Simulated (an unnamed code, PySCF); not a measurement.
Molecule: CN, net charge 0, doublet state. 
Geometry from a B3LYP-D3(BJ)/def2-TZVP (unnamed code) optimisation:
```xyz
2

C      0.0000     0.0000    -0.6258
N      0.0000     0.0000     0.5364
```
Charge 0, spin multiplicity 2.

Total electronic energies in hartree. Correlated levels leave the core frozen unless marked. UHF or UKS for open shells. No spin-orbit coupling. Non-relativistic. CBS marks a two-point X^-3 extrapolation of the correlation energy; Hartree-Fock from the larger set (for Q and 5 zeta extrapolated as (X+1)exp(-9√X)).

The UHF reference is spin-contaminated (<S^2> 0.37 over the pure value in the largest basis). The T1 diagnostic of CCSD in the largest basis is 0.086, which is high, so the coupled-cluster rows are less sure than usual.

```json
[
 {"level": "HF/def2-SVPD", "program": "unnamed code", "energy (Eh)": "-92.13230"},
 {"level": "RI-HF/cc-pVTZ", "program": "unnamed code", "energy (Eh)": "-92.23516"},
 {"level": "BLYP/def2-TZVPD", "program": "unnamed code", "energy (Eh)": "-92.74041"},
 {"level": "BP86-D3(BJ)/def2-TZVPD", "program": "PySCF + dftd3", "energy (Eh)": "-92.75236"},
 {"level": "r2SCAN0/def2-TZVPD", "program": "unnamed code", "energy (Eh)": "-92.67781"},
 {"level": "RI-MP2/def2-QZVPP", "program": "unnamed code", "energy (Eh)": "-92.53713"},
 {"level": "CCSD/def2-SVPD", "program": "unnamed code", "energy (Eh)": "-92.40242"},
 {"level": "CCSD/CBS(cc-pVTZ,cc-pVQZ)", "program": "unnamed code", "energy (Eh)": "-92.5820"},
 {"level": "CCSD(T)/CBS(cc-pVQZ,cc-pV5Z)", "program": "unnamed code", "energy (Eh)": "-92.6041"}
]
```

Totals of different functionals don't rank their quality; only differences between species are comparable.
